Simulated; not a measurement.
K3Sb (Fm-3m, No. 225; structure not from a measured cell)

All values below come from G0W0@PBEsol (hard PAW, contour deformation, complete-basis limit).

Numerical settings: largest k mesh 6×6×6 (not extrapolated in the mesh).

Cell (fixed, not relaxed at this level and not confirmed as the measured one):

K₃Sb is taken in the cubic space group Fm-3m (No. 225), Pearson symbol cF16. Cell: a = b = c = 8.4551 Å, α = β = γ = 90.00°. K1 on 4b has 6 Sb at 4.228 Å (octahedral). K2 on 8c is surrounded by 4 Sb at 3.661 Å (tetrahedral). Sb on 4a is surrounded by 8 K at 3.661 Å and 6 K at 4.228 Å. (Neighbours: up to the widest gap in distance over summed covalent radii, below 1.35, at either atom; cation-cation and far metal-metal contacts left out.)
(The calculation used a cell of 4 atoms; values per cell refer to that cell.)

```json
{
 "band_gap": "1.38 eV ± 0.05"
}
```

Note: the gap holds a correction of +0.00 eV to the complete basis.

A ± joins the spread of the basis fit and the last step in the k mesh; it leaves out the method's own miss.

Spin–orbit coupling is not included; with these elements it can move the gap by several tenths of an eV or more.

Static lattice: no zero-point or thermal effects.
